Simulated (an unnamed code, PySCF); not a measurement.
System: C₂H₃S, charge 0, multiplicity 2. It need not be the lowest isomer of its formula. SMILES: [CH]1CS1
Geometry: optimised at B3LYP-D3(BJ)/def2-TZVP (unnamed code).

Wanted: atomisation energy (electronic, to ground-state atoms), in kJ/mol. Cores are frozen in the correlated levels unless marked. UHF or UKS for open shells. No spin-orbit coupling. No relativistic terms. The coupled-cluster limit lacks core correlation, which all-electron functionals hold. CBS marks a two-point X^-3 extrapolation of the correlation energy; Hartree-Fock from the larger set. [CCSD(T)-MP2]/basis is that difference in the basis named.

| level | program | atomisation energy (kJ/mol) |
|---|---|---|
| HF-D3(BJ)/def2-TZVPD | PySCF + dftd3 | 1626.5 |

**Question.** What does RI-MP2/CBS(cc-pV(T+d)Z,cc-pV(Q+d)Z)+[CCSD(T)-MP2]/cc-pV(T+d)Z (unnamed code) give?

**Answer.** 2157.4 kJ/mol, so HF-D3(BJ)/def2-TZVPD differs from it by -530.9 kJ/mol.
